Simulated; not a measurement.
Born–Oppenheimer molecular dynamics of BFH4 (6 atoms, charge 0, multiplicity 1). It starts at the highest image of a converged band, a first-order saddle point between two minima.

Computed with an electronic-structure code, RKS B3LYP-D4/def2-SVP.

```
ensemble                      : NVE (velocity Verlet)
time step                     : 0.5 fs
steps asked                   : 200
starting velocities drawn for : 300 K
seed                          : 5020
```

Frames 0.5 fs apart, positions in Å, forces in eV/Å.

Velocities at 20.0 fs (Å/ps):

```
B 0.61 -3.77 -12.97
F 0.01 -0.44 6.55
H -0.26 4.04 -11.07
H -5.90 8.05 -7.59
H -4.73 13.88 -27.36
H 4.19 22.72 61.60
```

```xyz
6
Properties=species:S:1:pos:R:3:forces:R:3 time_fs=20.0 energy_less_start_eV=-0.282 T=845
B 0.004 -0.278 -0.105 -0.29 0.07 -0.60
F 0.012 0.036 1.666 0.07 -0.23 0.98
H 1.004 0.331 -0.415 0.20 -0.36 0.10
H -0.994 0.351 -0.432 0.06 -0.41 0.26
H -0.036 -1.509 -0.055 0.09 0.49 -0.08
H 0.219 -0.692 2.236 -0.14 0.45 -0.66
6
Properties=species:S:1:pos:R:3:forces:R:3 time_fs=20.5 energy_less_start_eV=-0.272 T=825
B 0.004 -0.279 -0.111 -0.34 0.31 -0.64
F 0.012 0.036 1.670 0.14 -0.49 1.20
H 1.004 0.333 -0.420 0.18 -0.37 0.12
H -0.997 0.355 -0.436 0.14 -0.45 0.29
H -0.039 -1.501 -0.069 0.09 0.30 -0.05
H 0.221 -0.680 2.266 -0.22 0.70 -0.93
6
Properties=species:S:1:pos:R:3:forces:R:3 time_fs=21.0 energy_less_start_eV=-0.260 T=804
B 0.004 -0.281 -0.118 -0.38 0.56 -0.67
F 0.012 0.036 1.673 0.20 -0.65 1.36
H 1.005 0.333 -0.425 0.16 -0.38 0.14
H -1.000 0.357 -0.439 0.20 -0.48 0.32
H -0.041 -1.493 -0.083 0.09 0.09 -0.03
H 0.222 -0.666 2.294 -0.27 0.86 -1.13
6
Properties=species:S:1:pos:R:3:forces:R:3 time_fs=21.5 energy_less_start_eV=-0.251 T=785
B 0.005 -0.283 -0.125 -0.39 0.80 -0.70
F 0.012 0.035 1.677 0.22 -0.71 1.45
H 1.006 0.333 -0.430 0.14 -0.39 0.16
H -1.002 0.359 -0.441 0.24 -0.49 0.33
H -0.043 -1.485 -0.097 0.09 -0.13 0.00
H 0.223 -0.651 2.319 -0.29 0.91 -1.25
6
Properties=species:S:1:pos:R:3:forces:R:3 time_fs=22.0 energy_less_start_eV=-0.245 T=774
B 0.005 -0.284 -0.132 -0.39 1.03 -0.71
F 0.012 0.035 1.681 0.21 -0.66 1.45
H 1.007 0.332 -0.435 0.12 -0.38 0.17
H -1.003 0.359 -0.442 0.25 -0.49 0.34
H -0.044 -1.476 -0.111 0.08 -0.36 0.03
H 0.223 -0.633 2.341 -0.29 0.86 -1.27
6
Properties=species:S:1:pos:R:3:forces:R:3 time_fs=22.5 energy_less_start_eV=-0.243 T=771
B 0.005 -0.286 -0.139 -0.37 1.21 -0.72
F 0.012 0.035 1.685 0.18 -0.53 1.34
H 1.008 0.330 -0.439 0.11 -0.37 0.18
H -1.004 0.358 -0.442 0.25 -0.46 0.34
H -0.046 -1.469 -0.124 0.08 -0.57 0.05
H 0.222 -0.613 2.361 -0.25 0.72 -1.19
6
Properties=species:S:1:pos:R:3:forces:R:3 time_fs=23.0 energy_less_start_eV=-0.245 T=774
B 0.004 -0.287 -0.146 -0.33 1.34 -0.71
F 0.012 0.034 1.689 0.11 -0.30 1.13
H 1.010 0.327 -0.442 0.10 -0.36 0.18
H -1.005 0.355 -0.442 0.23 -0.42 0.33
H -0.047 -1.463 -0.138 0.07 -0.75 0.07
H 0.221 -0.591 2.377 -0.18 0.49 -1.00
6
Properties=species:S:1:pos:R:3:forces:R:3 time_fs=23.5 energy_less_start_eV=-0.248 T=780
B 0.004 -0.287 -0.154 -0.28 1.40 -0.70
F 0.012 0.033 1.693 0.01 -0.02 0.82
H 1.012 0.323 -0.445 0.10 -0.33 0.19
H -1.004 0.352 -0.441 0.18 -0.37 0.31
H -0.048 -1.459 -0.152 0.07 -0.88 0.09
H 0.219 -0.569 2.390 -0.09 0.19 -0.71
6
Properties=species:S:1:pos:R:3:forces:R:3 time_fs=24.0 energy_less_start_eV=-0.250 T=783
B 0.004 -0.288 -0.161 -0.22 1.38 -0.68
F 0.012 0.033 1.698 -0.10 0.31 0.44
H 1.015 0.318 -0.448 0.10 -0.30 0.18
H -1.004 0.348 -0.439 0.12 -0.30 0.28
H -0.049 -1.457 -0.165 0.07 -0.94 0.11
H 0.217 -0.545 2.403 0.03 -0.14 -0.34
6
Properties=species:S:1:pos:R:3:forces:R:3 time_fs=24.5 energy_less_start_eV=-0.249 T=781
B 0.004 -0.288 -0.169 -0.15 1.26 -0.64
F 0.012 0.032 1.702 -0.22 0.63 0.02
H 1.017 0.313 -0.450 0.11 -0.26 0.18
H -1.003 0.344 -0.436 0.04 -0.22 0.25
H -0.049 -1.457 -0.178 0.07 -0.94 0.12
H 0.216 -0.522 2.414 0.15 -0.47 0.08
6
Properties=species:S:1:pos:R:3:forces:R:3 time_fs=25.0 energy_less_start_eV=-0.246 T=776
B 0.003 -0.288 -0.177 -0.07 1.07 -0.60
F 0.013 0.031 1.707 -0.33 0.90 -0.37
H 1.020 0.307 -0.452 0.12 -0.22 0.17
H -1.002 0.338 -0.433 -0.05 -0.13 0.21
H -0.050 -1.460 -0.191 0.07 -0.86 0.14
H 0.214 -0.501 2.425 0.26 -0.75 0.46
6
Properties=species:S:1:pos:R:3:forces:R:3 time_fs=25.5 energy_less_start_eV=-0.243 T=771
B 0.003 -0.287 -0.185 0.01 0.80 -0.55
F 0.013 0.031 1.711 -0.40 1.07 -0.66
H 1.023 0.301 -0.454 0.13 -0.18 0.15
H -1.001 0.333 -0.429 -0.16 -0.03 0.17
H -0.050 -1.464 -0.203 0.07 -0.73 0.15
H 0.213 -0.481 2.438 0.34 -0.92 0.74
```

Of the whole run (100 fs, mean temperature of the second half 484 K): The conserved energy stayed within 0.099 meV per atom of its start (net change 0.062 meV per atom), so the integration is sound. The kinetic energy rose, since the run started high on the potential surface and went downhill. It ends in pieces (BH3 + FH), so much of that is their flight and rotation, not heat. A run of 0.1 ps of so small a system gives no equilibrium averages. The orbitals stay closed-shell, which can raise the energy where a bond breaks towards radicals; this wasn't checked here.

Time of the run: 2.6 min on 1 thread of Arm Neoverse V1, with other jobs on the host, peak memory 0.087 GiB.
